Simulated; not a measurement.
Program: an electronic-structure code.

Input:

```yaml
crystal:
  periodic: [false, false, false]
  atoms:
    - { symbol: C, position_ang: [0.281224, 0.753391, -1.130868] }
    - { symbol: C, position_ang: [-0.327682, -0.424587, -1.29028] }
    - { symbol: H, position_ang: [-0.285252, 1.680744, -0.998007] }
    - { symbol: H, position_ang: [1.372612, 0.842637, -1.1344] }
    - { symbol: H, position_ang: [0.238804, -1.350486, -1.433004] }
    - { symbol: H, position_ang: [-1.419097, -0.513186, -1.294317] }
    - { symbol: C, position_ang: [0.04665, -0.32549, 2.403271] }
    - { symbol: "N", position_ang: [0.073642, -0.47457, 3.548975] }
    - { symbol: H, position_ang: [0.018998, -0.188553, 1.32853] }
basis:
  gaussian: { orbitals: def2-SVP }
hamiltonian:
  xc: b3lyp
  dispersion: d4
md:
  timestep: 0.5
  n_steps: 25
  ensemble: nve
  temperature: 1000.0
  initial_velocities: maxwell_boltzmann
  seed: 143941
  friction: 0.01
```

Run as:

```bash
$ dft run input.yaml --threads 1 --pin off --max-ram 2048MiB --backend cpu --events-out ev --progress --plain --runs-dir out
```

Problem. What does the program answer?

Solution. The input was rejected before any iteration.

```
Error: invalid value for `md.friction`: only applies to ensemble: nvt_langevin or npt_langevin — drop it or switch ensemble
```

The B3LYP-D4/def2-SVP dynamics run behind this (9 atoms in its input) lasted 0.03 s of wall time on one thread of Arm Neoverse V1. The host was shared with other jobs. The program was a development build.
